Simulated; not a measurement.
Job for the program: R-CCSD(T)/cc-pVTZ on C2H4 (SMILES C=C), a point of a bond scan (R = 1.325 Å).

Input:
```yaml
crystal:
  periodic: [false, false, false]
  atoms:
    - {symbol: C, position_ang: [-0.66203009, -0.00497945, -0.01848744]}
    - {symbol: C, position_ang: [0.66203009, 0.00497945, 0.01848744]}
    - {symbol: H, position_ang: [-1.23918624, 0.91176517, -0.00780313]}
    - {symbol: H, position_ang: [-1.22384631, -0.93029085, -0.06097800]}
    - {symbol: H, position_ang: [1.23918624, -0.91176517, 0.00780313]}
    - {symbol: H, position_ang: [1.22384631, 0.93029085, 0.06097800]}
basis:
  gaussian:
    orbitals: cc-pVTZ
    pivot_positions_ang: [[-0.66203009, -0.00497945, -0.01848744], [0.66203009, 0.00497945, 0.01848744], [-1.23918624, 0.91176517, -0.00780313], [-1.22384631, -0.93029085, -0.06097800], [1.23918624, -0.91176517, 0.00780313], [1.22384631, 0.93029085, 0.06097800]]
magnetization: {spin_polarized: false}
correlation: {method: ccsd_t, electrons: outside_noble_gas}
scf: {lower_state_search: off}
output: {orbitals: {seedname: ./end}}
```

It printed:

```
WARN dft: RAYON_NUM_THREADS=1 ignored (pool sized by the plan → 1); use --threads N
Functional definition: HF
these checks for a lower state are left out or cut short: stability, starts, cluster_reference, orbital_swaps, neighbouring_geometries, increment
integrals: 0.17 GiB planned
757 factors; integrals over basis functions are off by at most 2.9e-4 eV
mean field: 0.18 GiB planned
mean field evaluation 1: about -2122.7576 eV, gradient 2.4e1 eV
mean field evaluation 2: about -2122.7578 eV, gradient 2.4e1 eV
mean field evaluation 4: about -2124.2173 eV, gradient 2.0e0 eV
mean field evaluation 8: about -2124.2308 eV, gradient 7.4e-5 eV
mean field -2124.23077665 eV, -78.0640411867 hartree, gradient 7.5e-7 eV, S^2 0.000000; 0 other end points of the search recorded, 0 dependent functions left out
2 core orbitals not correlated
reference -2124.23077665 eV, -78.0640411867 hartree; 6, 6 occupied and 108, 108 virtual orbitals, 757 factors
second order -9.12030787 eV of doubles, -0.00000000 eV of singles
coupled cluster: 0.38 GiB planned
cycle   1  -9.48481105 eV  change   -3.6e-1 eV  update   6.3e-2
cycle   2  -9.74281093 eV  change   -2.6e-1 eV  update   2.1e-2
cycle   3  -9.78811933 eV  change   -4.5e-2 eV  update   8.8e-3
cycle   4  -9.78748672 eV  change    6.3e-4 eV  update   2.4e-3
cycle   5  -9.78798277 eV  change   -5.0e-4 eV  update   5.0e-4
cycle   6  -9.78797407 eV  change    8.7e-6 eV  update   1.2e-4
cycle   7  -9.78798290 eV  change   -8.8e-6 eV  update   2.5e-5
cycle   8  -9.78799242 eV  change   -9.5e-6 eV  update   7.0e-6
perturbative correction -0.40508848 eV, -0.0148867272 hartree
Total energy: -2134.42385756 eV, -78.4386300010 hartree
Checks for a lower state left out: stability, starts, cluster_reference, orbital_swaps, neighbouring_geometries, increment
```

The calculation finished and met its thresholds.

Cost: about 4 core-seconds (a rough figure).
